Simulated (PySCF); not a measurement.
Isomers of C5H6O, one GFN2-xTB conformer each. Single-point energies are computed at PBE0/pcSseg-1 (PySCF, gas phase, no added dispersion term), electronic only.

```
     SMILES  GFN2-xTB relative energy (kcal/mol)
C=C/C=C/C=O                                 43.6
 C#CCC(C)=O                                 45.7
 CC1=CCC1=O                                 32.8
 O=CC1=CCC1                                 40.3
   Cc1ccoc1                                  0.6
 C#C/C=C/CO                                 63.0
 C#C/C=C/OC                                 57.0
   Cc1ccco1                                  0.0
```

Conformers: `[CH2:1]=[CH:2]/[CH:3]=[CH:4]/[CH:5]=[O:6]` with C1–C2–C3–C4 180°, C3–C4–C5–O6 180°; `[CH:1]#[C:2][CH2:3][C:4]([CH3:5])=[O:6]` with C2–C3–C4–C5 -48°; `[O:1]=[CH:2][C:3]1=[CH:4][CH2:5][CH2:6]1` with O1–C2–C3–C4 180°; `[CH:1]#[C:2]/[CH:3]=[CH:4]/[CH2:5][OH:6]` with C3–C4–C5–O6 -127°, C4–C5–O6–H -53°; `[CH:1]#[C:2]/[CH:3]=[CH:4]/[O:5][CH3:6]` with C3–C4–O5–C6 0°.

Q: What does PBE0/pcSseg-1 give for the same structures?

A: 
```csv
SMILES,PBE0/pcSseg-1 E (Eh),PBE0/pcSseg-1 (kcal/mol),GFN2-xTB (kcal/mol),point group
Cc1ccco1,-269.00071,0.0,0.0,Cs
Cc1ccoc1,-268.99701,2.3,0.6,Cs
CC1=CCC1=O,-268.97160,18.3,32.8,Cs
C=C/C=C/C=O,-268.96912,19.8,43.6,Cs
O=CC1=CCC1,-268.95589,28.1,40.3,Cs
C#CCC(C)=O,-268.94272,36.4,45.7,C1
C#C/C=C/OC,-268.91119,56.2,57.0,Cs
C#C/C=C/CO,-268.91118,56.2,63.0,C1
```

Both levels put the same isomer lowest; measured from each level's own lowest isomer, the values differ by up to 23.8 kcal/mol (C=C/C=C/C=O: 43.6 against 19.8). As drawn, the lowest has an aromatic ring, which the highest lacks; the highest has a C≡C bond, an O–H bond and a C=C bond outside aromatic rings, which the lowest lacks. Neighbours under 2.5 kcal/mol apart (Cc1ccco1 and Cc1ccoc1; CC1=CCC1=O and C=C/C=C/C=O; C#C/C=C/OC and C#C/C=C/CO) can change places with a better method, another conformer or zero-point energy.

Q: Which frontier levels, dipoles and rotational constants go with these structures?

A: 
| SMILES | HOMO (eV, PBE0/pcSseg-1) | LUMO (eV) | dipole (D) | A, B, C (MHz) |
| --- | --- | --- | --- | --- |
| Cc1ccco1 | -6.31 | 0.50 | 0.60 | 8893, 3586, 2597 |
| Cc1ccoc1 | -6.47 | 0.51 | 0.94 | 9052, 3418, 2520 |
| CC1=CCC1=O | -7.21 | -1.32 | 3.27 | 5470, 3904, 2345 |
| C=C/C=C/C=O | -7.42 | -2.30 | 4.14 | 29519, 1353, 1294 |
| O=CC1=CCC1 | -7.37 | -1.80 | 3.54 | 10761, 2476, 2065 |
| C#CCC(C)=O | -7.33 | -0.63 | 2.56 | 7426, 2374, 1988 |
| C#C/C=C/OC | -6.42 | -0.25 | 1.71 | 18113, 1618, 1500 |
| C#C/C=C/CO | -7.13 | -1.00 | 1.44 | 19571, 1382, 1337 |

Run times: 8 timed runs behind this (PBE0/pcSseg-1 NMR shielding; inputs of 12 atoms) took 10 to 33 s of wall time each (median 15 s), on one thread of Arm Neoverse N1 or Intel Xeon at 2.7 GHz (where recorded). Some hosts were shared, so the times are rough.
